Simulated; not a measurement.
Reaction (substitution at a C–C bond): `C=C(C)F` + CH₃NH₂ → `C=C(F)NC` + CH₄

Computed with an electronic-structure code on PBE0-D4/def2-TZVP structures; ΔE is electronic, products minus reactants. CBS: MP2 limit from def2 TZ/QZ plus the TZ coupled-cluster correction, frozen cores. This one scheme is used for every species. Functionals use def2-TZVPP. HSE06 is defined as in plane-wave codes. One conformer a species, not always the lowest.

`C=C(C)F`:

Z-matrix (Å, degrees):
```
C
C 1 1.480
H 1 1.093 2 110.3
H 1 1.093 2 110.3 3 118.5
H 1 1.089 2 110.7 3 -120.7
F 2 1.347 1 111.9 3 -59.2
C 2 1.321 1 128.8 3 120.8
H 7 1.082 2 120.9 1 180.0
H 7 1.080 2 120.0 1 -0.0
```

CH₃NH₂:

```xyz
7

C     0.277    0.256    0.425
N    -0.449   -0.647   -0.451
H     0.512    1.241   -0.005
H     1.218   -0.210    0.726
H    -0.303    0.421    1.336
H     0.076   -0.822   -1.298
H    -1.331   -0.239   -0.734
```

`C=C(F)NC`:

Cartesian coordinates in Å:
```
C -1.226 0.639 -1.414
C -0.310 -0.086 -0.780
F 0.663 -0.689 -1.475
N -0.224 -0.385 0.554
C 1.068 -0.338 1.212
H -1.980 1.176 -0.857
H -1.243 0.669 -2.493
H -0.969 0.043 1.080
H 0.958 -0.718 2.228
H 1.494 0.673 1.256
H 1.769 -0.985 0.687
```

CH₄:

Z-matrix (Å, degrees):
```
C
H 1 1.090
H 1 1.090 2 109.5
H 1 1.090 2 109.5 3 -120.0
H 1 1.090 2 109.5 3 120.0
```

(1) Is it downhill or uphill in electronic energy at CCSD(T)/CBS, and by how much? (Best estimate.)

(2) What do these levels give: BLYP-D4, HSE06-D4, BHLYP-D4, CAM-B3LYP-D4, PBE-QIDH, BHLYP, CAM-B3LYP, LC-ωPBE, MP2/def2-TZVPP, MP2/def2-QZVPP, SCS-MP2/def2-QZVPP, MP2/CBS(def2)? (Best estimate.)

(3) What do rigid-rotor, harmonic-oscillator terms from PBE0-D4/def2-TZVP frequencies (298.15 K, 1 bar) make of the CCSD(T)/CBS value? (Best estimate.)

Largest T1 diagnostic among the species: 0.011.

## Answers

(1) The program gave: Downhill: ΔE = -0.8 kcal/mol.

(2) The calculation gave: BLYP-D4 -3.4, HSE06-D4 -3.0, BHLYP-D4 -2.6, CAM-B3LYP-D4 -3.0, PBE-QIDH -2.3, BHLYP -2.1, CAM-B3LYP -2.5, LC-ωPBE -2.1, MP2/def2-TZVPP -2.1, MP2/def2-QZVPP -1.7, SCS-MP2/def2-QZVPP -1.0, MP2/CBS(def2) -1.5 kcal/mol.

(3) The calculation gave: ΔZPE = -1.1 kcal/mol, ΔH = -1.5 kcal/mol, ΔS = -23 J/(mol·K), ΔG = +0.2 kcal/mol.

Leaving LDA and LC-ωPBE aside and taking each functional with its dispersion term where it has one, the values, not all of them listed here, spread over 1.7 kcal/mol, from r2SCAN-D4 to ωB97M-V. LDA lies −2.4 kcal/mol from PBE without D4. At CCSD(T), def2-SVP lies −3.2 kcal/mol from the extrapolated value and def2-TZVPP −0.5 kcal/mol. The D4 term adds −0.7 kcal/mol with B3LYP and −0.4 kcal/mol with PBE0; it sums over pairs of atoms, weighted by their polarisabilities, and B3LYP, whose exchange is more repulsive, gets the larger term.

B3LYP here is the variant with VWN-RPA as its local correlation; programs differ in this.

Wall times of runs on species here (5 to 11 atoms): BLYP-D4/def2-TZVPP single point (4 runs), 0.25 to 1.8 s each; BHLYP-D4/def2-TZVPP single point (4 runs), 0.25 to 2.3 s each; B3LYP-D4/def2-TZVPP single point (4 runs), 0.4 to 3.5 s each; B97M-V/def2-TZVPP single point (4 runs), 1 to 7.5 s each; PBE0-D4/def2-TZVP relaxation (4 runs), 0.85 to 26 s each; PBE0-D4/def2-TZVP vibrational analysis (4 runs), 1.7 s to 1.9 min each. They ran on 2 to 4 threads of Arm Neoverse V1 (where recorded). Some hosts were shared with other jobs. The program was a development build.
